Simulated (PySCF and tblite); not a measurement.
Values are calculated unless marked as measured or tabulated.
## Conformer ensemble of C₃H₆O, numbered as in [CH3:1][CH2:2][CH:3]=[O:4]

Conformers came from 90 starts (ETKDG and KDG, MMFF94s, GFN2-xTB); geometries are PBE0-D3(BJ)/def2-SVP. Weights use PBE0-D3(BJ)/def2-TZVP (IEF-PCM, chloroform) energies plus GFN2-xTB zero-point and thermal terms (modes under about 100 cm⁻¹ blended into free rotors). Symmetry numbers and mirror images are counted. Conformers within 3 kcal/mol (GFN2-xTB free energy) were kept, 8 at most. GIAO shieldings: wB97X-D/pcSseg-1 (IEF-PCM, chloroform). Couplings: B3LYP/pcJ-1 (gas phase; spin-dipole term only for pairs with B, N, F, Si or P). Couplings are for ¹³C, ¹H, ¹⁷O. Shifts are against TMS (¹H), TMS (¹³C) at the same level. Run with PySCF (density fitting) and tblite.

Torsions listed: C1–C2–C3–O4. Of a mirror pair one member is shown.

```csv
conformer,shape,symmetry,E(GFN2) kcal/mol,E(DFT) kcal/mol,G(298.15 K) kcal/mol,weight %,dipole D
1,-1°,Cs,0.05,0.00,0.00,78.8,3.33
2,137°,C1 (pair),0.00,1.07,0.78,21.2,3.47
```

Weights (%) against temperature:

| T (K) | 1 | 2 | S(mix) cal/mol/K |
| --- | --- | --- | --- |
| 200 | 90.1 | 9.9 | 0.78 |
| 250 | 84.0 | 16.0 | 1.09 |
| 298.15 | 78.8 | 21.2 | 1.32 |
| 350 | 74.0 | 26.0 | 1.50 |
| 400 | 70.3 | 29.7 | 1.62 |

Averaged shifts at 298.15 K. ¹H: 9.76 (H3, 1H), 2.41 (H2, 2H), 1.05 (H1, 3H) ppm. ¹³C: 212.7 (C3), 42.0 (C2), 7.9 (C1) ppm.

Averaged couplings (Hz): ¹J(C1,C2) 38.9, ³J(C1,O4) -1.4, ¹J(C1,H1) 134.6, ²J(C1,H2) -3.1, ³J(C1,H3) 3.2, ¹J(C2,C3) 41.3, ²J(C2,O4) 0.4, ²J(H1,C2) -3.6, ¹J(C2,H2) 129.7, ²J(C2,H3) 28.9, ¹J(C3,O4) 34.0, ³J(H1,C3) 5.9, ²J(H2,C3) -5.8, ¹J(C3,H3) 172.4, ³J(H2,O4) -2.1, ²J(H3,O4) -4.1, ²J(H1,H1) -14.3, ³J(H1,H2) 8.2, ²J(H2,H2) -22.1, ³J(H2,H3) 1.0.

Coordinates of conformer 1 (Å):

```xyz
10

C    -1.084   -0.217   -0.417
C     0.118   -0.251    0.504
C     1.294    0.539    0.006
O     1.322    1.145   -1.031
H    -1.438    0.814   -0.562
H    -1.914   -0.812   -0.010
H    -0.829   -0.612   -1.411
H     0.478   -1.282    0.680
H    -0.120    0.130    1.515
H     2.187    0.531    0.688
```

Shifts are unscaled: against experiment ¹³C can be off by 15 ppm or more and ¹H by 0.8 ppm.

Search and properties took 37 s on 1 thread of Arm Neoverse V2 (shared host) (rough), launched as `OMP_NUM_THREADS=1 python ens_run.py task.json out`.
